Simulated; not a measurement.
# Formation enthalpy of cubic perovskite CsSnBr3 at several levels of theory

No measured value is used here. Values are static-lattice 0 K energies, with no zero-point or thermal term.

```csv
level (code),value (eV/atom)
LDA,-1.203
PBE,-1.252
PBEsol,(withheld)
PBE-D3(BJ),-1.248
PBE-D4,-1.221
rVV10,-1.258
HSE06,-1.326
PBE0,(withheld)
```

Some entries are withheld; supply them.


- PBEsol, value (eV/atom): -1.214
- PBE0, value (eV/atom): -1.347

Density-functional levels without +SOC have no spin–orbit coupling, which shifts binding energies of heavy elements. LDA, PBE, PBEsol, PBE-D3(BJ), PBE-D4, rVV10, HSE06, PBE0: bromine's reference phase is solid Br2, whereas the standard state of thermochemical tables is the liquid. LDA, PBE, PBEsol, PBE-D3(BJ), PBE-D4, rVV10, HSE06: the relaxation could not lower the start's symmetry, so the cell can be a saddle point above a distorted one. PBE-D4: a distance in the relaxed geometry lies near a switch of the dispersion term, which can move the cell. HSE06, PBE0: hybrids on metals are sensitive to the k mesh and can open a false gap. Values are at the level's own equilibrium cell; PBE0 at the PBEsol cell. The program's density-functional and Hartree–Fock values are scalar-relativistic unless marked +SOC, with PAW data made under PBE.
